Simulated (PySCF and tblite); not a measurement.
The numbers below are computed, except where a source is named.
Dynamics report: rotation

System: C4H5ClO, numbered as in [CH2:1]=[C:2]([Cl:3])[C:4]([CH3:5])=[O:6].

Motion: rotation about the C2–C4 bond (torsion C1–C2–C4–C5 from 180° to 360°, rising). The path came from a restrained scan, a climbing-image band and a saddle search at GFN2-xTB; energies are CAM-B3LYP/pcSseg-1 + D3(BJ), IEF-PCM chloroform//GFN2-xTB, thermal terms GFN2-xTB. Rate constants are transition-state-theory values, counting equivalent paths, without tunnelling. Programs: tblite and PySCF.

```tsv
point	symmetry	E(GFN2) kcal/mol	E(DFT) kcal/mol	ZPE change kcal/mol	lowest mode cm⁻¹	dipole D
start	Cs	0.0	0.0	0.00	45	1.65
saddle	C1	3.9	5.1	-0.26	44i	3.90
end	Cs	2.5	0.1	0.08	33	5.19
```

| Property | Result |
| --- | --- |
| Electronic barrier | 5.0 kcal/mol |
| Barrier with zero-point energy | 4.8 kcal/mol |
| ΔH‡ (298 K) | 4.5 kcal/mol |
| ΔS‡ (298 K, symmetry apart) | -1.8 cal/(mol K) |
| Paths | 2 equivalent paths |
| End point | a different minimum |
| Mean lifetime of the start against this motion at 298 K | 380 ps |
| Cost | 62 s on 1 thread of Intel Xeon Platinum 8259CL @ 2.50GHz, on a host shared with other jobs (rough), peak memory 0.74 GiB, launched as `OMP_NUM_THREADS=1 python ens_run.py task.json out` |

```json
{"T/K": "200", "ΔG‡ kcal/mol": "4.9", "k s⁻¹": "3.6×10⁷", "ΔG kcal/mol": "0.1", "k back s⁻¹": "4.6×10⁷"}
{"T/K": "250", "ΔG‡ kcal/mol": "5.0", "k s⁻¹": "4.8×10⁸", "ΔG kcal/mol": "0.1", "k back s⁻¹": "5.8×10⁸"}
{"T/K": "298", "ΔG‡ kcal/mol": "5.0", "k s⁻¹": "2.6×10⁹", "ΔG kcal/mol": "0.1", "k back s⁻¹": "3×10⁹"}
{"T/K": "350", "ΔG‡ kcal/mol": "5.1", "k s⁻¹": "9.8×10⁹", "ΔG kcal/mol": "0.1", "k back s⁻¹": "1.1×10¹⁰"}
{"T/K": "400", "ΔG‡ kcal/mol": "5.2", "k s⁻¹": "2.5×10¹⁰", "ΔG kcal/mol": "0.1", "k back s⁻¹": "2.7×10¹⁰"}
```

ΔG and ΔG‡ leave out symmetry numbers and mirror images; rates count paths: 2 out, 2 back.
